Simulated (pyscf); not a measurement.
Thermochemistry of product channels of `[F][C]([F])[O][SiH3]` [doublet] on the doublet surface, in kcal/mol, from ωB97M-D3(BJ)/def2-TZVP energies (ideal gas, 1 atm, RRHO with modes under 100 cm⁻¹ raised to 100, one conformer, R ln 2 for rigid chiral ones). Single points on ωB97X-D3(BJ)/def2-SVP structures (PySCF, gas phase).

```
products                                          ΔE  ΔH(298 K)  ΔG(600 K)  ΔG(1200 K)
---------------------------------------------  -----  ---------  ---------  ----------
`[F][C][O][SiH3]` [singlet] + `[F]` [doublet]  +82.0      +80.0      +62.6       +44.9
`[O]=[C]([F])[F]` + `[SiH3]` [doublet]         +22.4      +20.3        0.0       -18.9
`[O]=[C][F]` [doublet] + `[F][SiH3]`            -5.1       -7.1      -29.1       -49.6
```

The channel to O=C(F)–F + SiH₃• turns favourable between 298 and 1200 K (ΔG from +10.1 kcal/mol to -18.9 kcal/mol).

These are energies of the channels, which say nothing of barriers. Left out: orbital degeneracy and the spin-orbit lowering of F.
